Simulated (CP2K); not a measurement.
# C2H3F3 (SMILES FCC(F)F): r2SCAN/def2-SVP, part 2 of 2

CP2K 2026.2.

## (3) The triplet

mol.inp reads:

```
&GLOBAL
    PROJECT mol
    RUN_TYPE ENERGY
    PRINT_LEVEL MEDIUM
&END GLOBAL
&FORCE_EVAL
    METHOD Quickstep
    &DFT
        BASIS_SET_FILE_NAME ./def2_svp.basis
        POTENTIAL_FILE_NAME POTENTIAL
        CHARGE 0
        MULTIPLICITY 3
        UKS T
        # Quickstep
        &QS
            METHOD GAPW
            EPS_DEFAULT 1.0E-10
        &END QS
        &MGRID
            CUTOFF 280
            REL_CUTOFF 50
            NGRIDS 4
        &END MGRID
        # cluster boundary conditions
        &POISSON
            PERIODIC NONE
            POISSON_SOLVER MULTIPOLE
        &END POISSON
        &SCF
            SCF_GUESS ATOMIC
            EPS_SCF 1.0E-06
            MAX_SCF 40
            &OT ON
                MINIMIZER DIIS
                PRECONDITIONER FULL_ALL
            &END OT
            &OUTER_SCF
                EPS_SCF 1.0E-06
                MAX_SCF 8
            &END OUTER_SCF
        &END SCF
        &XC
            &XC_FUNCTIONAL
                &MGGA_X_R2SCAN
                &END MGGA_X_R2SCAN
                &MGGA_C_R2SCAN
                &END MGGA_C_R2SCAN
            &END XC_FUNCTIONAL
        &END XC
        # extra output
        &PRINT
            &MOMENTS
                PERIODIC F
                REFERENCE COM
                MAX_MOMENT 1
            &END MOMENTS
            &MO_CUBES
                NLUMO 3
                NHOMO -1
                WRITE_CUBE F
            &END MO_CUBES
            &LOWDIN ON
            &END LOWDIN
            &HIRSHFELD OFF
            &END HIRSHFELD
        &END PRINT
    &END DFT
    # structure
    &SUBSYS
        &CELL
            ABC [angstrom] 9.2 9.5 9.7
            PERIODIC NONE
        &END CELL
        &COORD
            UNIT bohr
            F     -2.1595790    -1.2869035     2.1979405
            C     -0.3556465     0.3686856     1.3451071
            C      0.3267336    -0.2879943    -1.3441622
            F      1.5575123    -2.5242962    -1.4295778
            F      1.9118359     1.5185839    -2.2340342
            H      1.3260208     0.2246884     2.5369573
            H     -1.1121038     2.2894032     1.4121923
            H     -1.3205406    -0.4100706    -2.5898697
        &END COORD
        &TOPOLOGY
            &CENTER_COORDINATES
            &END CENTER_COORDINATES
        &END TOPOLOGY
        &KIND F
            BASIS_SET def2-SVP
            POTENTIAL ALL
            LEBEDEV_GRID 194
            RADIAL_GRID 100
        &END KIND
        &KIND C
            BASIS_SET def2-SVP
            POTENTIAL ALL
            LEBEDEV_GRID 194
            RADIAL_GRID 100
        &END KIND
        &KIND H
            BASIS_SET def2-SVP
            POTENTIAL ALL
            LEBEDEV_GRID 194
            RADIAL_GRID 100
        &END KIND
    &END SUBSYS
&END FORCE_EVAL
```

On the command line:

```sh
$ OMP_NUM_THREADS=1 cp2k.psmp mol.inp > mol.out
```

Log:

```text
CP2K| version string:                                       CP2K version 2026.2
 CP2K| Input file name                                                   mol.inp

 GLOBAL| Basis set file name                                    ./def2_svp.basis
 GLOBAL| Potential file name                                           POTENTIAL
 GLOBAL| Coordinate file name                                      __STD_INPUT__
 GLOBAL| Method name                                                        CP2K
 GLOBAL| Project name                                                        mol
 GLOBAL| Run type                                                         ENERGY
 GLOBAL| FFT library                                                       FFTW3
 GLOBAL| Diagonalization library                                       ScaLAPACK
 GLOBAL| Global print level                                               MEDIUM
 GLOBAL| Total number of message passing processes                             1
 GLOBAL| Number of threads for this process                                    1
 GLOBAL| CPU model name                                                  UNKNOWN

 CELL| Volume [angstrom^3]:                                           847.780000
 CELL| Vector a [angstrom]:       9.200     0.000     0.000   |a| =     9.200000
 CELL| Vector b [angstrom]:       0.000     9.500     0.000   |b| =     9.500000
 CELL| Vector c [angstrom]:       0.000     0.000     9.700   |c| =     9.700000
 CELL| Angle (b,c), alpha [degree]:                                    90.000000
 CELL| Angle (a,c), beta  [degree]:                                    90.000000
 CELL| Angle (a,b), gamma [degree]:                                    90.000000
 CELL| Numerically orthorhombic:                                             YES
 CELL| Periodicity                                                          NONE

 GENERATE|  Preliminary Number of Bonds generated:                             0
 GENERATE|  Achieved consistency in connectivity generation.

 PW_GRID| Information for grid number                                          1
 PW_GRID| Cutoff [a.u.]                                                     33.8
 PW_GRID| spherical cutoff:                                                   NO
 PW_GRID|   Bounds   1              0      49                Points:          50
 PW_GRID|   Bounds   2              0      49                Points:          50
 PW_GRID|   Bounds   3              0      49                Points:          50
 PW_GRID| Volume element (a.u.^3)  0.4577E-01     Volume (a.u.^3)      5721.1031
 PW_GRID| Grid span                                                    HALFSPACE

 DFT| Spin unrestricted (spin-polarized) Kohn-Sham calculation               UKS
 DFT| Multiplicity                                                             3
 DFT| Number of spin states                                                    2
 DFT| Charge                                                                   0
 DFT| Self-interaction correction (SIC)                                       NO
 DFT| Cutoffs: density                                              1.000000E-10
 DFT|          gradient                                             1.000000E-10
 DFT|          tau                                                  1.000000E-10
 DFT|          cutoff_smoothing_range                               0.000000E+00
 DFT| XC density smoothing                                                  NONE
 DFT| XC derivatives                                                          PW

 FUNCTIONAL| MGGA_X_R2SCAN:
 FUNCTIONAL| {scale=1.000, spin-polarized}
 FUNCTIONAL| MGGA_C_R2SCAN:
 FUNCTIONAL| {scale=1.000, spin-polarized}

 QS| Method:                                                                GAPW
 QS| Density plane wave grid type                        NON-SPHERICAL FULLSPACE
 QS| Number of grid levels:                                                    4
 QS| Density cutoff [a.u.]:                                                140.0
 QS| Multi grid cutoff [a.u.]: 1) grid level                               140.0
 QS|                           2) grid level                                46.7
 QS|                           3) grid level                                15.6
 QS|                           4) grid level                                 5.2
 QS| Grid level progression factor:                                          3.0
 QS| Relative density cutoff [a.u.]:                                        25.0
 QS| Interaction thresholds: eps_pgf_orb:                                1.0E-05
 QS|                         eps_filter_matrix:                          0.0E+00
 QS|                         eps_core_charge:                            1.0E-12
 QS|                         eps_rho_gspace:                             1.0E-10
 QS|                         eps_rho_rspace:                             1.0E-10
 QS|                         eps_gvg_rspace:                             1.0E-05
 QS|                         eps_ppl:                                    1.0E-02
 QS|                         eps_ppnl:                                   1.0E-07
 QS| GAPW|      One center basis from orbital basis primitives
 QS| GAPW|                   eps_fit:                                    1.0E-04
 QS| GAPW|                   eps_iso:                                    1.0E-12
 QS| GAPW|                   eps_svd:                                    1.0E-08
 QS| GAPW|                   eps_cpc:                                    1.0E-10
 QS| GAPW|   atom-r-grid: quadrature:                                     GC_LOG
 QS| GAPW|      atom-s-grid:  max l :                                          4
[... 214 lines left out ...]
 Energy components [Hartree]           Total Energy ::          -98.960160608644
[... 2 lines left out ...]
                                   Potential Energy ::         -197.874750131102
[... 3 lines left out ...]
                                     Coulomb Energy ::           49.742504051537
[... 30 lines left out ...]
                                        Band Energy ::          -21.188166632055
[... 3 lines left out ...]
                                        Core Energy ::          -50.314682468041
[... 22 lines left out ...]
                  Iteration          Convergence                     Energy [au]
[... 7 lines left out ...]
                                     Kinetic Energy ::            0.430549218220
[... 3 lines left out ...]
                                          XC Energy ::           -0.237384317325
[... 48 lines left out ...]
  Decoupling Energy:                                               0.0019194529
[... 5 lines left out ...]
  Decoupling Energy:                                               0.0005173993
[... 5 lines left out ...]
  Decoupling Energy:                                               0.0002422614
[... 5 lines left out ...]
  Decoupling Energy:                                               0.0000474896
[... 5 lines left out ...]
  Decoupling Energy:                                               0.0000433121
[... 5 lines left out ...]
  Decoupling Energy:                                               0.0000412735
[... 5 lines left out ...]
  Decoupling Energy:                                               0.0000509402
[... 5 lines left out ...]
  Decoupling Energy:                                               0.0001127556
[... 5 lines left out ...]
  Decoupling Energy:                                               0.0001238263
[... 5 lines left out ...]
  Decoupling Energy:                                               0.0001352598
[... 5 lines left out ...]
  Decoupling Energy:                                               0.0001388158
[... 5 lines left out ...]
  Decoupling Energy:                                               0.0001411697
[... 5 lines left out ...]
  Decoupling Energy:                                               0.0001430306
[... 5 lines left out ...]
  Decoupling Energy:                                               0.0001437909
[... 15 lines left out ...]
  Exchange-correlation energy:                                -15.24044120250880
[... 19 lines left out ...]
  Step     Update method      Time    Convergence         Total energy    Change
[... 5 lines left out ...]
  Decoupling Energy:                                               0.0001223224
[... 5 lines left out ...]
  Decoupling Energy:                                               0.0001118660
[... 5 lines left out ...]
  Decoupling Energy:                                               0.0001085182
[... 5 lines left out ...]
  Decoupling Energy:                                               0.0001080813
[... 5 lines left out ...]
  Decoupling Energy:                                               0.0001037147
[... 5 lines left out ...]
  Decoupling Energy:                                               0.0001035489
[... 5 lines left out ...]
  Decoupling Energy:                                               0.0001044193
[... 6 lines left out ...]
  *** SCF run converged in    23 steps ***
[... 8 lines left out ...]
  Overlap energy of the core charge distribution:               0.00000251426514
  Self energy of the core charge distribution:               -376.14708416910514
  Core Hamiltonian energy:                                    -26.66083342461762
  Hartree energy:                                              84.36320897479452
  Exchange-correlation energy:                                -15.23669256323682

  GAPW| Exc from hard and soft atomic rho1:                   -27.88439659438678
  GAPW| local Eh = 1 center integrals:                        -15.18178978025347

  Total energy:                                              -376.74758504254021

  outer SCF iter =    2 RMS gradient =   0.89E-06 energy =       -376.7475850425
  outer SCF loop converged in   2 iterations or   63 steps

  Integrated spin density:                                          1.9999865020
  Integrated absolute spin density:                                 2.0208757654
  Ideal and single determinant S**2 :                    2.000000       2.003176

 !-----------------------------------------------------------------------------!
                     Mulliken Population Analysis

 #  Atom  Element  Kind  Atomic population (alpha,beta) Net charge  Spin moment
       1     F        1         4.707715     4.403754    -0.111469     0.303962
       2     C        2         3.315306     2.674754     0.009940     0.640552
       3     C        2         3.120446     2.635309     0.244245     0.485137
[... 4 lines of this table left out ...]
       8     H        3         0.565898     0.401690     0.032411     0.164208
 # Total charge and spin       22.000000    20.000000    -0.000000     2.000000

 !-----------------------------------------------------------------------------!

 LOWDIN POPULATION ANALYSIS

 #  Atom  Element  Kind  Atomic population (alpha,beta) Net charge  Spin moment
       1     F        1         4.720610     4.326701    -0.047311     0.393909
       2     C        2         3.282382     2.754889    -0.037271     0.527492
       3     C        2         3.171792     2.731268     0.096940     0.440524
[... 4 lines of this table left out ...]
       8     H        3         0.557955     0.427669     0.014376     0.130286
 # Total charge and spin       22.000000    20.000000    -0.000000     2.000000

 ELECTRIC/MAGNETIC MOMENTS
  Reference Point [Bohr]              9.09529726      8.61213746      8.87673193
  Charges
    Electronic=    -42.00000000    Core=    42.00000000    Total=    -0.00000000
  Dipoles are based on the traditional operator.
  Dipole moment [Debye]
    X= -0.2125446E+00 Y=  0.7142646E+00 Z= -0.1804351E+00  Total=      0.7667503

  Eigenvalues of the occupied subspace spin            1
 ---------------------------------------------
     -24.54282156    -24.53045843    -24.51552584    -10.22898633
     -10.14050423     -1.23151541     -1.17709804     -1.16996714
      -0.76268730     -0.63860166     -0.55579148     -0.54816092
      -0.53139495     -0.48731733     -0.46675185     -0.42359734
      -0.41995508     -0.38874580     -0.38509819     -0.33744222
      -0.33449194      0.00778835
 Fermi Energy [eV] :    0.211932

  Eigenvalues of the occupied subspace spin            2
 ---------------------------------------------
     -24.53613978    -24.51894352    -24.49799448    -10.21992826
     -10.13119232     -1.21621056     -1.15343875     -1.14373147
      -0.72012031     -0.61697481     -0.53853352     -0.52647260
      -0.49874048     -0.45891698     -0.45033533     -0.39788828
      -0.39240450     -0.37778910     -0.35357539     -0.31990916
 Fermi Energy [eV] :   -8.705171

  Using OT eigensolver for additional unoccupied orbitals spin            1
  Lowest Eigenvalues of the unoccupied subspace spin            1
 -----------------------------------------------------
 WARNING : did not converge in ot_eigensolver
 number of iterations          299  exceeded maximum
 current gradient / target gradient   1.0955151794596843E-004  /    1.0000000000000001E-005
       0.05764436      0.07731609      0.10009407

  Using OT eigensolver for additional unoccupied orbitals spin            2
  Lowest Eigenvalues of the unoccupied subspace spin            2
 -----------------------------------------------------
 WARNING : did not converge in ot_eigensolver
 number of iterations          299  exceeded maximum
 current gradient / target gradient   1.4449977979226968E-004  /    1.0000000000000001E-005
      -0.28703530      0.07049754      0.08730863

 HOMO - LUMO gap [eV] :    1.356651
 HOMO - LUMO gap [eV] :    0.894543

 ENERGY| Total FORCE_EVAL ( QS ) energy [hartree]           -376.747585042540209

 MEMORY| Estimated peak process memory [MiB]                                 656

 -------------------------------------------------------------------------------
 ----                             MULTIGRID INFO                            ----
 -------------------------------------------------------------------------------
 count for grid        1:           3216          cutoff [a.u.]          140.00
 count for grid        2:            924          cutoff [a.u.]           46.67
 count for grid        3:            266          cutoff [a.u.]           15.56
 count for grid        4:             12          cutoff [a.u.]            5.19
 total gridlevel count  :           4418

 -------------------------------------------------------------------------------
 -                                                                             -
 -                                T I M I N G                                  -
 -                                                                             -
 -------------------------------------------------------------------------------
 SUBROUTINE                       CALLS  ASD         SELF TIME        TOTAL TIME
                                MAXIMUM       AVERAGE  MAXIMUM  AVERAGE  MAXIMUM
 CP2K                                 1  1.0    0.011    0.011  166.255  166.255
 qs_energies                          1  2.0    0.000    0.000  165.988  165.988
 scf_env_do_scf                       1  3.0    0.000    0.000  162.821  162.821
 scf_env_do_scf_inner_loop           63  4.0    0.005    0.005  158.245  158.245
 qs_ks_update_qs_env                 65  5.0    0.001    0.001  140.061  140.061
 rebuild_ks_matrix                   63  6.0    0.000    0.000  140.055  140.055
 qs_ks_build_kohn_sham_matrix        63  7.0    0.009    0.009  140.055  140.055
 qs_vxc_create                       63  8.0    0.001    0.001   66.002   66.002
 xc_vxc_pw_create                    63  9.0    0.566    0.566   66.001   66.001
 xc_functional_eval                2142 10.1    0.013    0.013   56.561   56.561
 libxc_lsd_eval                    2142 11.1   56.520   56.520   56.548   56.548
 xc_rho_set_and_dset_create          63 10.0    0.577    0.577   49.207   49.207
 fft_wrap_pw1pw2                   3296 10.0    0.051    0.051   49.119   49.119
 calculate_vxc_atom                  63  8.0    4.114    4.114   47.562   47.562
 fft_wrap_pw1pw2_140               1772 11.5    0.299    0.299   46.534   46.534
 -------------------------------------------------------------------------------

 -------------------------------------------------------------------------------
```

Wall time 2.8 min (1 thread of Arm Neoverse V1, shared host); peak memory 0.64 GiB.

## (4) Results

The summary covers parts 1 to 2.

At r2SCAN/def2-SVP:

| quantity | value |
| --- | --- |
| singlet: total energy | -377.06780 Eh |
| singlet: dipole moment | 1.43 D |
| singlet: HOMO energy | -8.13 eV |
| singlet: LUMO energy | 1.28 eV |
| singlet: HOMO–LUMO gap | 9.41 eV |
| triplet: total energy | -376.74759 Eh |
| triplet: dipole moment | 0.77 D |
| triplet: HOMO energy (highest over α and β) | 0.21 eV |
| triplet: ⟨S²⟩ | 2.003 |
| vertical energy of the triplet above the singlet | 8.714 eV |

At this shape the triplet lies 8.71 eV (841 kJ/mol) above the singlet.
